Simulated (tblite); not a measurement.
# A workflow on C2H4F2O2 (SMILES OC(O)(F)CF)

Wanted: a series of 10 runs (GFN1-xTB) of C2H4F2O2. The setting varied is the dielectric constant, fmax. 

The calculation is run with tblite 0.8.0.

3 further runs of the same task are left out: 3 set aside as unsound or not needed.

## 1. The system as given

C2H4F2O2: 10 atoms, total charge 0, spin state singlet. As SMILES, `OC(O)(F)CF`. The coordinates come from a GFN2-xTB relaxation. This is one conformer, not always the lowest.

Bond lengths: O1–C2 1.362 Å, C2–O3 1.350 Å, C2–F4 1.411 Å, C2–C5 1.536 Å, C5–F6 1.368 Å, O1–H7 0.967 Å, O3–H8 0.968 Å, C5–H9 1.091 Å, C5–H10 1.092 Å. Some angles: O1–C2–O3 111.2°, O1–C2–F4 107.1°, O1–C2–C5 114.0°, O3–C2–F4 108.3°, O3–C2–C5 108.9°, F4–C2–C5 107.1°, C2–C5–F6 109.1°, C2–O1–H7 110.6°, C2–O3–H8 109.2°, C2–C5–H9 110.3°.

## 2. The energy at GFN1-xTB (ddCOSMO ε = 1.5) (run 1)

molecule.xyz reads:

```xyz
10

O      0.948460    -0.288410    -1.117570
C     -0.026340    -0.424610    -0.175940
O      0.252130    -1.436360     0.673890
F     -1.221220    -0.736180    -0.858230
C     -0.291120     0.850520     0.637730
F     -0.244890     1.932820    -0.198130
H      0.830090     0.533940    -1.612750
H      0.540080    -2.208420     0.165780
H     -1.280370     0.809160     1.096570
H      0.493180     0.967530     1.388640
```

calc.py reads:

```python
import json
import numpy as np
from tblite.interface import Calculator
from tblite.interface import symbols_to_numbers

symbols = list(map(str, np.loadtxt("molecule.xyz", skiprows=2, usecols=0, dtype=str, ndmin=1)))
numbers = np.array(symbols_to_numbers(symbols))
positions = np.loadtxt("molecule.xyz", skiprows=2, usecols=(1, 2, 3), ndmin=2) / 0.529177210903

tb = Calculator("GFN1-xTB", numbers, positions, charge=0, uhf=0)
tb.add("ddX-solvation", 1.5, "cosmo")
sp = tb.singlepoint()

print(f"E(total): {sp.get('energy'):.8f} Eh")
eps = np.atleast_2d(sp.get("orbital-energies")) * 27.211386
occ = np.atleast_2d(sp.get("orbital-occupations"))
filled = occ.sum(axis=0) if eps.shape[0] == 1 else occ[0]
homo = np.nonzero(filled > 0.5)[0].max()
print(f"HOMO {eps[0, homo]:.4f} eV")
if homo + 1 < eps.shape[1]:
    print(f"LUMO {eps[0, homo + 1]:.4f} eV, gap {eps[0, homo + 1] - eps[0, homo]:.4f} eV")
mu = sp.get("dipole") * 2.541746
print(f"Dipole moment: {np.linalg.norm(mu):.4f} D, components " + " ".join(f"{c:.4f}" for c in mu))
q = sp.get("charges")
print("Charges:", " ".join(f"{s}{i + 1}={c:+.4f}" for i, (s, c) in enumerate(zip(symbols, q))))
out = {k: np.asarray(sp.get(k)).tolist() for k in ("energy", "gradient", "charges", "dipole", "orbital-energies", "orbital-occupations")}
out.update(symbols=symbols, positions=(positions * 0.529177210903).tolist())
json.dump(out, open("results.json", "w"))
```

Launch:

```bash
$ python calc.py
```

The log of the run:

```text
------------------------------------------------------------
  cycle        total energy    energy error   density error
------------------------------------------------------------
      1     -25.75393612642  -2.5867354E+01   6.2754288E-01
      2     -26.08474679656  -3.3081067E-01   3.0452044E-01
      3     -26.09229629721  -7.5495006E-03   1.3076629E-01
      4     -26.09255727236  -2.6097516E-04   1.6993751E-02
      5     -26.09267465558  -1.1738322E-04   5.4200489E-03
      6     -26.09269011265  -1.5457072E-05   5.9494392E-04
      7     -26.09269060176  -4.8910623E-07   2.8246623E-04
      8     -26.09269055689   4.4868258E-08   3.0214841E-04
      9     -26.09269079993  -2.4304710E-07   6.5718737E-06
------------------------------------------------------------

 total:                                   0.369 sec
E(total): -26.09269080 Eh
HOMO -13.3493 eV
LUMO -3.6819 eV, gap 9.6674 eV
Dipole moment: 1.0255 D, components 0.9727 0.0473 0.3215
Charges: O1=-0.5487 C2=+0.6269 O3=-0.5446 F4=-0.3259 C5=+0.1865 F6=-0.2849 H7=+0.3801 H8=+0.3871 H9=+0.0635 H10=+0.0599
```

Run time: 0.71 s. Hardware: 1 thread of Intel Xeon at 2.50GHz (Skylake/Cascade Lake), shared host.

## 3. A single-point energy at GFN1-xTB (ddCOSMO ε = 2) (run 2)

geom.xyz reads:

```xyz
10

O      0.948460    -0.288410    -1.117570
C     -0.026340    -0.424610    -0.175940
O      0.252130    -1.436360     0.673890
F     -1.221220    -0.736180    -0.858230
C     -0.291120     0.850520     0.637730
F     -0.244890     1.932820    -0.198130
H      0.830090     0.533940    -1.612750
H      0.540080    -2.208420     0.165780
H     -1.280370     0.809160     1.096570
H      0.493180     0.967530     1.388640
```

run.py reads:

```python
# GFN1-xTB single point
import json
import numpy as np
from tblite.interface import Calculator
from tblite.interface import symbols_to_numbers

symbols = list(map(str, np.loadtxt("geom.xyz", skiprows=2, usecols=0, dtype=str, ndmin=1)))
numbers = np.array(symbols_to_numbers(symbols))
positions = np.loadtxt("geom.xyz", skiprows=2, usecols=(1, 2, 3), ndmin=2) / 0.5291772

tb = Calculator("GFN1-xTB", numbers, positions, charge=0, uhf=0)
tb.add("ddX-solvation", 2, "cosmo")
res = tb.singlepoint()

print(f"Energy: {res.get('energy'):.8f} Eh")
eps = np.atleast_2d(res.get("orbital-energies")) * 27.211386
occ = np.atleast_2d(res.get("orbital-occupations"))
filled = occ.sum(axis=0) if eps.shape[0] == 1 else occ[0]
homo = np.nonzero(filled > 0.5)[0].max()
print(f"HOMO {eps[0, homo]:.4f} eV")
if homo + 1 < eps.shape[1]:
    print(f"LUMO {eps[0, homo + 1]:.4f} eV, gap {eps[0, homo + 1] - eps[0, homo]:.4f} eV")
mu = res.get("dipole") * 2.541746
print(f"Dipole moment: {np.linalg.norm(mu):.4f} D, components " + " ".join(f"{c:.4f}" for c in mu))
q = res.get("charges")
print("Charges:", " ".join(f"{s}{i + 1}={c:+.4f}" for i, (s, c) in enumerate(zip(symbols, q))))
out = {k: np.asarray(res.get(k)).tolist() for k in ("energy", "gradient", "charges", "dipole", "orbital-energies", "orbital-occupations")}
out.update(symbols=symbols, positions=(positions * 0.529177210903).tolist())
json.dump(out, open("results.json", "w"))
```

Launch:

```bash
$ python run.py
```

The log of the run:

```text
------------------------------------------------------------
  cycle        total energy    energy error   density error
------------------------------------------------------------
      1     -25.75766024421  -2.5871078E+01   6.2754288E-01
      2     -26.08638766269  -3.2872742E-01   3.0479912E-01
      3     -26.09382576832  -7.4381056E-03   1.3068663E-01
      4     -26.09409924040  -2.7347208E-04   1.6735330E-02
      5     -26.09420906166  -1.0982126E-04   5.4759817E-03
      6     -26.09422411729  -1.5055628E-05   5.6945603E-04
      7     -26.09422454871  -4.3141639E-07   2.6207519E-04
      8     -26.09422449357   5.5134048E-08   2.9104562E-04
      9     -26.09422471822  -2.2465053E-07   9.2460431E-06
------------------------------------------------------------

 total:                                   0.364 sec
Energy: -26.09422472 Eh
HOMO -13.3346 eV
LUMO -3.6273 eV, gap 9.7073 eV
Dipole moment: 1.0455 D, components 0.9885 0.0485 0.3371
Charges: O1=-0.5509 C2=+0.6272 O3=-0.5468 F4=-0.3290 C5=+0.1863 F6=-0.2868 H7=+0.3828 H8=+0.3899 H9=+0.0650 H10=+0.0621
```

Run time: 0.64 s. Hardware: 1 thread of Intel Xeon at 2.50GHz (Skylake/Cascade Lake), shared host.

Runs 3 to 9 aren't shown in full; the table further down has their settings and results.

## 4. A structure relaxation at GFN1-xTB (GBSA ch2cl2) (run 10)

molecule.xyz is that of step 2.

calc.py reads:

```python
import json
import numpy as np
from ase.io import read
from tblite.ase import TBLite
from ase.units import kJ, mol as mol_
from ase.units import Debye
from ase.optimize import LBFGS

atoms = read("molecule.xyz")
start = atoms.get_positions()

atoms.calc = TBLite(
    method="GFN1-xTB",
    charge=0,
    multiplicity=1,
    solvation=("gbsa", "ch2cl2"),
    verbosity=0,
)
opt = LBFGS(atoms, trajectory="opt.traj", logfile="-")
done = opt.run(fmax=0.005, steps=400)
print("converged:", done, "after", opt.nsteps, "steps")
print(f"Potential energy: {atoms.get_potential_energy() / (kJ / mol_):.6f} kJ/mol")
print(f"Dipole: {np.linalg.norm(atoms.get_dipole_moment()) / Debye:.4f} D")
for a, q in zip(atoms, atoms.get_charges()):
    print(f"{a.symbol}{a.index + 1} {q:+.4f}")
print("Final positions (angstrom):")
for a in atoms:
    print(f"{a.symbol:<2} {a.x:12.6f} {a.y:12.6f} {a.z:12.6f}")
print(f"largest displacement {np.linalg.norm(atoms.positions - start, axis=1).max():.4f} angstrom")
json.dump(dict(energy=atoms.get_potential_energy(), forces=atoms.get_forces().tolist(), dipole=atoms.get_dipole_moment().tolist(), charges=atoms.get_charges().tolist(),
               symbols=atoms.get_chemical_symbols(), start=start.tolist(), final=atoms.positions.tolist(), success=bool(done)), open("results.json", "w"))
```

Launch:

```bash
$ python calc.py
```

The log of the run:

```text
Step     Time          Energy          fmax
LBFGS:    0 hh:mm:ss     -710.185405        0.341982
LBFGS:    1 hh:mm:ss     -710.187996        0.112548
LBFGS:    2 hh:mm:ss     -710.189053        0.098634
LBFGS:    3 hh:mm:ss     -710.190228        0.116427
LBFGS:    4 hh:mm:ss     -710.191172        0.102747
LBFGS:    5 hh:mm:ss     -710.191823        0.065754
LBFGS:    6 hh:mm:ss     -710.192232        0.053868
LBFGS:    7 hh:mm:ss     -710.192530        0.047291
LBFGS:    8 hh:mm:ss     -710.192732        0.037645
LBFGS:    9 hh:mm:ss     -710.192861        0.029734
LBFGS:   10 hh:mm:ss     -710.192969        0.038097
LBFGS:   11 hh:mm:ss     -710.193095        0.049133
LBFGS:   12 hh:mm:ss     -710.193224        0.040837
LBFGS:   13 hh:mm:ss     -710.193306        0.022391
LBFGS:   14 hh:mm:ss     -710.193343        0.018129
LBFGS:   15 hh:mm:ss     -710.193364        0.016262
LBFGS:   16 hh:mm:ss     -710.193388        0.017984
LBFGS:   17 hh:mm:ss     -710.193409        0.012637
LBFGS:   18 hh:mm:ss     -710.193422        0.012879
LBFGS:   19 hh:mm:ss     -710.193429        0.011178
LBFGS:   20 hh:mm:ss     -710.193439        0.009895
LBFGS:   21 hh:mm:ss     -710.193453        0.012635
LBFGS:   22 hh:mm:ss     -710.193468        0.011868
LBFGS:   23 hh:mm:ss     -710.193479        0.009579
LBFGS:   24 hh:mm:ss     -710.193486        0.008012
LBFGS:   25 hh:mm:ss     -710.193494        0.007986
LBFGS:   26 hh:mm:ss     -710.193506        0.010431
LBFGS:   27 hh:mm:ss     -710.193522        0.014280
LBFGS:   28 hh:mm:ss     -710.193538        0.015992
LBFGS:   29 hh:mm:ss     -710.193556        0.016342
LBFGS:   30 hh:mm:ss     -710.193581        0.020084
LBFGS:   31 hh:mm:ss     -710.193619        0.020744
LBFGS:   32 hh:mm:ss     -710.193664        0.020250
LBFGS:   33 hh:mm:ss     -710.193698        0.012008
LBFGS:   34 hh:mm:ss     -710.193711        0.007308
LBFGS:   35 hh:mm:ss     -710.193716        0.005775
LBFGS:   36 hh:mm:ss     -710.193720        0.005438
LBFGS:   37 hh:mm:ss     -710.193724        0.005147
LBFGS:   38 hh:mm:ss     -710.193728        0.005742
LBFGS:   39 hh:mm:ss     -710.193731        0.007018
LBFGS:   40 hh:mm:ss     -710.193735        0.007344
LBFGS:   41 hh:mm:ss     -710.193739        0.006289
LBFGS:   42 hh:mm:ss     -710.193743        0.006610
LBFGS:   43 hh:mm:ss     -710.193748        0.007311
LBFGS:   44 hh:mm:ss     -710.193756        0.008390
LBFGS:   45 hh:mm:ss     -710.193763        0.008481
LBFGS:   46 hh:mm:ss     -710.193768        0.005792
LBFGS:   47 hh:mm:ss     -710.193770        0.003557
converged: True after 47 steps
Potential energy: -68523.282335 kJ/mol
Dipole: 1.1431 D
O1 -0.5580
C2 +0.6247
O3 -0.5539
F4 -0.3313
C5 +0.1877
F6 -0.2911
H7 +0.3891
H8 +0.3940
H9 +0.0704
H10 +0.0685
Final positions (angstrom):
O      0.973317    -0.274310    -1.096558
C     -0.025627    -0.424555    -0.173049
O      0.218438    -1.465563     0.664550
F     -1.209698    -0.693734    -0.880630
C     -0.290547     0.846626     0.648555
F     -0.283040     1.906397    -0.217767
H      0.829734     0.530791    -1.616629
H      0.544961    -2.227812     0.162285
H     -1.268110     0.804017     1.133456
H      0.510572     0.998132     1.375776
largest displacement 0.0504 angstrom
```

Wall time 2 s (1 thread of Intel Xeon at 2.50GHz (Skylake/Cascade Lake), shared host).

Step by step:

| step | energy from the first frame kept (eV) | largest force (eV/Å) |
| --- | --- | --- |
| 0 | 0.0000 | 0.3420 |
| 2 | -0.0036 | 0.0986 |
| 4 | -0.0058 | 0.1028 |
| 6 | -0.0068 | 0.0539 |
| 8 | -0.0073 | 0.0376 |
| 10 | -0.0076 | 0.0381 |
| 12 | -0.0078 | 0.0408 |
| 14 | -0.0079 | 0.0181 |
| 16 | -0.0080 | 0.0180 |
| 18 | -0.0080 | 0.0129 |
| 20 | -0.0080 | 0.0099 |
| 22 | -0.0081 | 0.0119 |
| 24 | -0.0081 | 0.0080 |
| 26 | -0.0081 | 0.0104 |
| 28 | -0.0081 | 0.0160 |
| 30 | -0.0082 | 0.0201 |
| 32 | -0.0083 | 0.0203 |
| 34 | -0.0083 | 0.0073 |
| 36 | -0.0083 | 0.0054 |
| 38 | -0.0083 | 0.0057 |
| 40 | -0.0083 | 0.0073 |
| 42 | -0.0083 | 0.0066 |
| 44 | -0.0084 | 0.0084 |
| 46 | -0.0084 | 0.0058 |
| 47 | -0.0084 | 0.0036 |

After the run. Bond lengths: O1–C2 1.369 Å, C2–O3 1.358 Å, C2–F4 1.405 Å, C2–C5 1.537 Å, C5–F6 1.369 Å, O1–H7 0.969 Å, O3–H8 0.969 Å, C5–H9 1.092 Å, C5–H10 1.093 Å. Some angles: O1–C2–O3 111.7°, O1–C2–F4 107.2°, O1–C2–C5 113.3°, O3–C2–F4 108.4°, O3–C2–C5 109.6°, F4–C2–C5 106.4°, C2–C5–F6 107.5°, C2–O1–H7 110.2°, C2–O3–H8 110.1°, C2–C5–H9 111.1°.

## 5. The series

| run | level | dielectric constant | fmax | energy (Eh) | dipole moment (D) | HOMO energy (eV) | LUMO energy (eV) | wall time |
| --- | --- | --- | --- | --- | --- | --- | --- | --- |
| 1 | GFN1-xTB (ddCOSMO ε = 1.5) | 1.5 | – | -26.092691 | 1.03 | -13.35 | -3.68 | 0.71 s |
| 2 | GFN1-xTB (ddCOSMO ε = 2) | 2 | – | -26.094225 | 1.05 | -13.33 | -3.63 | 0.64 s |
| 3 | GFN1-xTB (ddCOSMO ε = 4) | 4 | – | -26.097025 | 1.08 | -13.31 | -3.53 | 0.65 s |
| 4 | GFN1-xTB (ddCOSMO ε = 8) | 8 | – | -26.098718 | 1.11 | -13.29 | -3.47 | 0.77 s |
| 5 | GFN1-xTB (ddCOSMO ε = 20) | 20 | – | -26.099852 | 1.12 | -13.28 | -3.43 | 0.7 s |
| 6 | GFN1-xTB (ddCOSMO ε = 40) | 40 | – | -26.100253 | 1.13 | -13.28 | -3.41 | 0.91 s |
| 7 | GFN1-xTB (ddCOSMO ε = 80) | 80 | – | -26.100458 | 1.13 | -13.27 | -3.40 | 0.73 s |
| 8 | GFN1-xTB (GBSA ch2cl2) | – | 0.05 | -26.099094 | 1.09 | – | – | 1.7 s |
| 9 | GFN1-xTB (GBSA ch2cl2) | – | 0.02 | -26.099124 | 1.07 | – | – | 2.2 s |
| 10 | GFN1-xTB (GBSA ch2cl2) | – | 0.005 | -26.099140 | 1.14 | – | – | 2 s |

## 6. Results

| quantity | value |
| --- | --- |
| run 10, GFN1-xTB: total energy at the end | -26.09914 Eh |
| run 10, GFN1-xTB: dipole moment | 1.14 D |

Over the runs the total energy spans 0.211 eV. All runs together took 11 s, the longest 2.2 s.
